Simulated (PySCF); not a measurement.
**SiH3 (silyl radical): NEVPT2(7,7)/SBKJC (core potential)**

Aim: the energy change on altering one bond length of SiH3 (silyl radical) at NEVPT2(7,7)/SBKJC (core potential), from 2 runs. Input form: a Python script.

The calculation is run with PySCF 2.14.0.

11 further runs of the same task are left out: 1 that didn't finish, 10 set aside as unsound or not needed.

### 1 Starting point

SiH3 has 4 atoms, charge 0, and is taken as a doublet. As SMILES, `[SiH3]`. The coordinates come from a GFN2-xTB relaxation.

Bond lengths: Si1–H2 1.449 Å, Si1–H3 1.449 Å, Si1–H4 1.448 Å. Angles: H2–Si1–H3 115.4°, H2–Si1–H4 115.4°, H3–Si1–H4 115.3°.

### 2 The energy at NEVPT2(7,7)/SBKJC (core potential)

Input file job.py:

```python
import numpy
from pyscf import gto, scf, mp, mcscf, mrpt

mol = gto.M(
    atom='''
Si       0.206560      -0.018900      -0.115090
H        0.587110       0.661780       1.105640
H       -0.194960      -1.401590       0.043390
H       -0.598710       0.758710      -1.033940
''',
    verbose=4,
    spin=1,
    max_memory=1860,
    basis='sbkjc',
    ecp={'Si': 'sbkjc'},
)

mf = scf.ROHF(mol)
mf.conv_tol = 1e-10
mf.kernel()
if not mf.converged:
    mf = mf.newton().run(mf.mo_coeff, mf.mo_occ)

pt = mp.MP2(scf.addons.convert_to_uhf(mf)).run()
noons, natorbs = mcscf.addons.make_natural_orbitals(pt)
print('natural occupations', numpy.round(noons[:40], 4))
cas = mcscf.CASSCF(mf, 7, 7)
cas.fix_spin_(ss=0.75)
cas.natorb = True
cas.kernel(natorbs)
e_pt2 = mrpt.NEVPT(cas).kernel()
e_final = cas.e_tot + e_pt2
print('E(%s) = %.9f' % ('NEVPT2', e_final))
```

The run is started by

```
$ OMP_NUM_THREADS=1 python job.py
```

Standard output:

```text
PySCF version 2.14.0

[INPUT] num. atoms = 4
[INPUT] num. electrons = 7
[INPUT] charge = 0
[INPUT] spin (= nelec alpha-beta = 2S) = 1
[INPUT] symmetry False subgroup None
[INPUT] Mole.unit = angstrom
[INPUT] Symbol           X                Y                Z      unit          X                Y                Z       unit  Magmom
[INPUT]  1 Si     0.206560000000  -0.018900000000  -0.115090000000 AA    0.390341828290  -0.035715823754  -0.217488579676 Bohr   0.0
[INPUT]  2 H      0.587110000000   0.661780000000   1.105640000000 AA    1.109477104993   1.250582954715   2.089356792364 Bohr   0.0
[INPUT]  3 H     -0.194960000000  -1.401590000000   0.043390000000 AA   -0.368421005245  -2.648621238929   0.081995216545 Bohr   0.0
[INPUT]  4 H     -0.598710000000   0.758710000000  -1.033940000000 AA   -1.131397928038   1.433754107969  -1.953863429233 Bohr   0.0

nuclear repulsion = 5.03256379736092
number of shells = 10
number of NR pGTOs = 25
number of NR cGTOs = 14
basis = sbkjc
ecp = {'Si': 'sbkjc'}

******** <class 'pyscf.scf.rohf.ROHF'> ********
method = ROHF
initial guess = minao
damping factor = 0
level_shift factor = 0
DIIS = <class 'pyscf.scf.diis.CDIIS'>
diis_start_cycle = 1
diis_space = 8
diis_damp = 0
SCF conv_tol = 1e-10
SCF conv_tol_grad = None
SCF max_cycles = 50
direct_scf = True
direct_scf_tol = 1e-13
num. doubly occ = 3  num. singly occ = 1
Set gradient conv threshold to 1e-05
init E= -4.67661750746106
  HOMO = -0.046928341204465  LUMO = 0.18420541682213  gap/eV = 6.28947
cycle= 1 E= -5.37081905878623  delta_E= -0.694  |g|= 0.121  |ddm|= 1.35
[... 16 lines left out ...]
converged SCF energy = -5.3862514150259
[... 33 lines left out ...]
sorting_mo_energy = False
[... 18 lines left out ...]
1-step CASSCF converged in   2 macro ( 15 JK   5 micro) steps
[... 3 lines left out ...]
Natural orbital (expansion on meta-Lowdin AOs) in CAS space
[... 24 lines left out ...]
CASSCF energy = -5.43435530563062
[... 2 lines left out ...]
******** <class 'pyscf.mrpt.nevpt2.NEVPT'> ********
NEVPT2 (4e+3e, 7o), ncore = 0, nvir = 7
root = 0
Natural occ [1.98431897 1.97241051 1.9724048  1.00004731 0.0298132  0.02050826
 0.02049695]
Natural orbital (expansion on meta-Lowdin AOs) in CAS space
               #1        #2        #3        #4        #5
0 Si 3s         -0.71893  -0.00064  -0.00015  -0.26844  -0.59213
0 Si 4s         -0.00208  -0.00003  -0.00000  -0.10071  -0.25925
0 Si 3px         0.09791  -0.25646  -0.18555  -0.79788   0.23359
[... 10 lines of this table left out ...]
3 H 2s           0.01836  -0.00125   0.00009  -0.00496  -0.15317
               #6        #7
0 Si 3s          0.00083   0.00065
0 Si 4s          0.00042   0.00034
0 Si 3px        -0.17783  -0.31376
[... 10 lines of this table left out ...]
3 H 2s           0.16166   0.05917
<CAS-nat-orb|mo-hf>  1      1       -0.99997737
<CAS-nat-orb|mo-hf>  2      3        0.92633890
<CAS-nat-orb|mo-hf>  3      2       -0.92633914
<CAS-nat-orb|mo-hf>  4      4       -0.99987888
<CAS-nat-orb|mo-hf>  5      7       -0.76342420
<CAS-nat-orb|mo-hf>  5      11       0.50371468
<CAS-nat-orb|mo-hf>  6      5        0.57822517
<CAS-nat-orb|mo-hf>  6      9        0.65531646
<CAS-nat-orb|mo-hf>  6      12       0.47934733
<CAS-nat-orb|mo-hf>  7      6       -0.57759496
<CAS-nat-orb|mo-hf>  7      10      -0.65577577
<CAS-nat-orb|mo-hf>  7      13      -0.47947529
Sr    (-1)',   E = -0.00577314937873
Si    (+1)',   E = -0.00000000000000
Sijrs (0)  ,   E = 0.00000000000000
Sijr  (+1) ,   E = -0.00000000000000
Srsi  (-1) ,   E = -0.00000000000000
Srs   (-2) ,   E = -0.00512138794777
Sij   (+2) ,   E = 0.00000000000000
Sir   (0)' ,   E = -0.00000000000000
Nevpt2 Energy = -0.010894537326503
E(NEVPT2) = -5.445249843
```

It took 1.6 s on 1 thread of Intel Xeon Platinum 8259CL at 2.50GHz (Skylake/Cascade Lake), shared host; peak memory 0.12 GiB.

### 3 The distorted shape at the same level

Input file calc.py:

```python
import numpy
from pyscf import gto, scf, mp, mcscf, mrpt

system = gto.M(
    atom=[
    ('Si', (0.850750, -0.640963, 0.619961)),
    ('H', (1.231300, 0.039717, 1.840691)),
    ('H', (0.449230, -2.023653, 0.778441)),
    ('H', (-0.598710, 0.758710, -1.033940)),
],
    verbose=4,
    max_memory=1860,
    ecp={'Si': 'sbkjc'},
    spin=1,
    basis='sbkjc',
)

myscf = scf.ROHF(system)
myscf.conv_tol = 1e-10
myscf.kernel()
if not myscf.converged:
    myscf = myscf.newton().run(myscf.mo_coeff, myscf.mo_occ)

pt = mp.MP2(scf.addons.convert_to_uhf(myscf)).run()
noons, natorbs = mcscf.addons.make_natural_orbitals(pt)
print('natural occupations', numpy.round(noons[:40], 4))
cas = mcscf.CASSCF(myscf, 7, 7)
cas.fix_spin_(ss=0.75)
cas.natorb = True
cas.kernel(natorbs)
e_pt2 = mrpt.NEVPT(cas).kernel()
e_tot = cas.e_tot + e_pt2
print('E = %.10f Eh' % e_tot)
```

The run is started by

```
$ OMP_NUM_THREADS=1 python calc.py
```

Standard output:

```text
PySCF version 2.14.0

[INPUT] num. atoms = 4
[INPUT] num. electrons = 7
[INPUT] charge = 0
[INPUT] spin (= nelec alpha-beta = 2S) = 1
[INPUT] symmetry False subgroup None
[INPUT] Mole.unit = angstrom
[INPUT] Symbol           X                Y                Z      unit          X                Y                Z       unit  Magmom
[INPUT]  1 Si     0.850750000000  -0.640963000000   0.619961000000 AA    1.607684500474  -1.211244525980   1.171556497911 Bohr   0.0
[INPUT]  2 H      1.231300000000   0.039717000000   1.840691000000 AA    2.326819777177   0.075054252489   3.478401869952 Bohr   0.0
[INPUT]  3 H      0.449230000000  -2.023653000000   0.778441000000 AA    0.848921666938  -3.824149941154   1.471040294133 Bohr   0.0
[INPUT]  4 H     -0.598710000000   0.758710000000  -1.033940000000 AA   -1.131397928038   1.433754107969  -1.953863429233 Bohr   0.0

nuclear repulsion = 4.2545501211399
number of shells = 10
number of NR pGTOs = 25
number of NR cGTOs = 14
basis = sbkjc
ecp = {'Si': 'sbkjc'}

******** <class 'pyscf.scf.rohf.ROHF'> ********
method = ROHF
initial guess = minao
damping factor = 0
level_shift factor = 0
DIIS = <class 'pyscf.scf.diis.CDIIS'>
diis_start_cycle = 1
diis_space = 8
diis_damp = 0
SCF conv_tol = 1e-10
SCF conv_tol_grad = None
SCF max_cycles = 50
direct_scf = True
direct_scf_tol = 1e-13
num. doubly occ = 3  num. singly occ = 1
Set gradient conv threshold to 1e-05
init E= -4.5273188514426
  HOMO = -0.0664262785217418  LUMO = 0.00944136433296472  gap/eV = 2.06446
cycle= 1 E= -5.20022361629091  delta_E= -0.673  |g|= 0.22  |ddm|= 1.42
[... 24 lines left out ...]
converged SCF energy = -5.2645073220869
[... 33 lines left out ...]
sorting_mo_energy = False
[... 20 lines left out ...]
1-step CASSCF converged in   3 macro ( 26 JK   8 micro) steps
[... 3 lines left out ...]
Natural orbital (expansion on meta-Lowdin AOs) in CAS space
[... 23 lines left out ...]
CASSCF energy = -5.35214127174167
[... 1 line left out ...]

******** <class 'pyscf.mrpt.nevpt2.NEVPT'> ********
NEVPT2 (4e+3e, 7o), ncore = 0, nvir = 7
root = 0
Natural occ [1.98157276 1.96950693 1.72715198 0.99694785 0.27732191 0.02648458
 0.02101399]
Natural orbital (expansion on meta-Lowdin AOs) in CAS space
               #1        #2        #3        #4        #5
0 Si 3s          0.69374  -0.00010   0.30098   0.32018   0.28245
0 Si 4s          0.00517  -0.00001   0.08646   0.09665   0.07891
0 Si 3px        -0.00806  -0.20455  -0.25550   0.71039  -0.51992
[... 10 lines of this table left out ...]
3 H 2s           0.00146  -0.00000   0.07085  -0.01444   0.01827
               #6        #7
0 Si 3s         -0.44979  -0.00012
0 Si 4s         -0.19464  -0.00006
0 Si 3px        -0.00040   0.23588
[... 10 lines of this table left out ...]
3 H 2s           0.01788   0.00000
<CAS-nat-orb|mo-hf>  1      1        0.99545613
<CAS-nat-orb|mo-hf>  2      2       -0.99995141
<CAS-nat-orb|mo-hf>  3      3        0.99435774
<CAS-nat-orb|mo-hf>  4      4        0.99852486
<CAS-nat-orb|mo-hf>  5      5       -0.98327227
<CAS-nat-orb|mo-hf>  6      7       -0.68109043
<CAS-nat-orb|mo-hf>  6      10      -0.51473977
<CAS-nat-orb|mo-hf>  6      11       0.41854414
<CAS-nat-orb|mo-hf>  7      6        0.57377651
<CAS-nat-orb|mo-hf>  7      9        0.67077972
<CAS-nat-orb|mo-hf>  7      13      -0.46992928
Sr    (-1)',   E = -0.00582539429543
Si    (+1)',   E = -0.00000000000000
Sijrs (0)  ,   E = 0.00000000000000
Sijr  (+1) ,   E = -0.00000000000000
Srsi  (-1) ,   E = -0.00000000000000
Srs   (-2) ,   E = -0.00395923501057
Sij   (+2) ,   E = 0.00000000000000
Sir   (0)' ,   E = -0.00000000000000
Nevpt2 Energy = -0.009784629305999
E = -5.3619259010 Eh
```

Run time: 1.7 s. Hardware: 1 thread of Intel Xeon Platinum 8259CL at 2.50GHz (Skylake/Cascade Lake), shared host; peak memory 0.12 GiB.

### 4 What came out

At NEVPT2(7,7)/SBKJC (core potential):

| quantity | value |
| --- | --- |
| first shape: total energy | -5.44525 Eh |
| first shape: dipole moment (Hartree–Fock density) | 0.36 D |
| distorted shape: total energy | -5.36193 Eh |
| distorted shape: dipole moment (Hartree–Fock density) | 1.94 D |
| energy change with the Si1–H4 bond stretched from 1.448 to 2.607 Å | 2.267 eV |

**Reading.** With the Si1–H4 bond stretched from 1.448 to 2.607 Å the energy rises by 2.27 eV (219 kJ/mol). The first shape isn't relaxed at this level, so the change isn't measured from a minimum. Mulliken charges (first shape) of the mean-field density run from -0.12 on H3 to +0.35 on Si1.
